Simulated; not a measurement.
Computed with frozen-core CCSD(T)/cc-pVTZ // PBE0-D3(BJ)/def2-TZVP.

Input:
```yaml
crystal:
  periodic: [false, false, false]
  atoms:
    - { symbol: C, position_ang: [-1.535719, -0.042861, 0.265798] }
    - { symbol: C, position_ang: [-0.204424, 0.616047, -0.048358] }
    - { symbol: C, position_ang: [0.927281, -0.381944, -0.105565] }
    - { symbol: O, position_ang: [2.123147, 0.310958, -0.401368] }
    - { symbol: H, position_ang: [-1.509463, -0.552921, 1.232829] }
    - { symbol: H, position_ang: [-1.801507, -0.785224, -0.491996] }
    - { symbol: H, position_ang: [-2.341227, 0.692791, 0.303105] }
    - { symbol: H, position_ang: [-0.254149, 1.139307, -1.008115] }
    - { symbol: H, position_ang: [0.036252, 1.370304, 0.707006] }
    - { symbol: H, position_ang: [1.004802, -0.905814, 0.858792] }
    - { symbol: H, position_ang: [0.711418, -1.139184, -0.873954] }
    - { symbol: H, position_ang: [2.843588, -0.321459, -0.438173] }
basis:
  gaussian: { orbitals: cc-pVTZ }
correlation:
  method: ccsd_t
```

Output:

```
Functional definition: HF
1308 factors; integrals over basis functions are off by at most 1.2e-3 eV
mean field evaluation 1: about -5253.4378 eV, gradient 3.8e1 eV
mean field evaluation 2: about -5253.6235 eV, gradient 3.8e1 eV
mean field evaluation 4: about -5256.9326 eV, gradient 4.0e0 eV
mean field evaluation 8: about -5256.9786 eV, gradient 2.1e-1 eV
mean field evaluation 16: about -5253.4392 eV, gradient 3.8e1 eV
mean field -5256.97882388 eV, -193.1904084693 hartree, gradient 2.3e-6 eV, S^2 0.000000; 0 other end points of the search recorded, 0 dependent functions left out
4 core orbitals not correlated
reference -5256.97882388 eV, -193.1904084693 hartree; 13, 13 occupied and 215, 215 virtual orbitals, 1308 factors
second order -21.10182040 eV of doubles, -0.00000000 eV of singles
cycle   1  -21.60784168 eV  change   -5.1e-1 eV  update   8.3e-2
cycle   2  -22.08889027 eV  change   -4.8e-1 eV  update   2.3e-2
cycle   3  -22.16795190 eV  change   -7.9e-2 eV  update   9.6e-3
cycle   4  -22.16387192 eV  change    4.1e-3 eV  update   2.0e-3
cycle   5  -22.16460924 eV  change   -7.4e-4 eV  update   7.6e-4
cycle   6  -22.16489026 eV  change   -2.8e-4 eV  update   2.0e-4
cycle   7  -22.16482028 eV  change    7.0e-5 eV  update   7.9e-5
cycle   8  -22.16481208 eV  change    8.2e-6 eV  update   2.9e-5
perturbative correction -0.80887522 eV, -0.0297256162 hartree
Total energy: -5279.95251118 eV, -194.0346759056 hartree
```

Cost: around 110 core-seconds (rough).
